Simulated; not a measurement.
Debugging vertical spin-state energies of AlH3O, SMILES [OH][AlH2] (the DFT code, driven from Python).

`alh3o_spin.py`:
```python
"""Gap between spin states of AlH3O at one geometry."""

import dft as az

GEOMETRY = """
O     0.97800   -1.01870    0.32630
Al   -0.15720    0.37240   -0.29730
H     0.40590   -1.35380    1.07130
H    -1.18650    0.08000   -1.40960
H     0.00980    1.84650    0.26780
"""

alh3o = az.Crystal.molecule()
for line in GEOMETRY.strip().splitlines():
    symbol, *xyz = line.split()
    alh3o = alh3o.atom(symbol, [float(v) for v in xyz])

setup = (
    alh3o.calculation()
    .basis(gaussian="aug-cc-pVDZ")
    .correlation("ccsd_t")
    .stress()
)
found = {}
for unpaired in [0, 2]:
    report = setup.spin("collinear", total=unpaired).run(threads=1).report
    s = unpaired / 2
    found[unpaired] = report["free_energy_ev"]
    print(f"2S+1 = {unpaired + 1}: E = {found[unpaired]:.5f} eV, <S^2> = {abs(report['mean_field']['state']['spin_squared']):.3f} (pure state {s * (s + 1):.2f})")
lowest = min(found, key=found.get)
for unpaired, e in found.items():
    print(f"multiplicity {unpaired + 1}: {23.060548 * (e - found[lowest]):.1f} kcal/mol above the lowest")
```

```console
$ python alh3o_spin.py
Traceback (most recent call last):
  File "alh3o_spin.py", line 26, in <module>
    report = setup.spin("collinear", total=unpaired).run(threads=1).report
             ~~~~~~~~~~~~~~~~~~~~~~~~~~~~~~~~~~~~~~~~~~~^^^^^^^^^^^
  ...
dft.RefusalError: invalid value for `basis.gaussian`: such a run doesn't read output.stress; remove what it names
$ echo $?
1
```
(Library frames cut from the traceback.)

Why does it end like this?

The fault: a molecule has no stress. Mended:

```diff
--- before
+++ after
@@ -21,3 +21,2 @@
     .correlation("ccsd_t")
-    .stress()
 )
```

With that change:

Running `python alh3o_spin.py` prints:
```text
2S+1 = 1: E = -8676.81586 eV, <S^2> = 0.000 (pure state 0.00)
2S+1 = 3: E = -8671.73294 eV, <S^2> = 2.010 (pure state 2.00)
multiplicity 1: 0.0 kcal/mol above the lowest
multiplicity 3: 117.2 kcal/mol above the lowest
```

Caveats:
- Total energies depend on the basis set; only differences at equal settings carry meaning.
- The geometry is a force-field or estimated start, not a minimum of this method, and the basis set is short of its limit. All parts are taken at fixed geometry, without zero-point energy.
- S² is that of the Hartree-Fock reference.
- Run time: 44 s on 1 thread of Arm Neoverse V2 (shared host), peak memory 0.43 GiB.
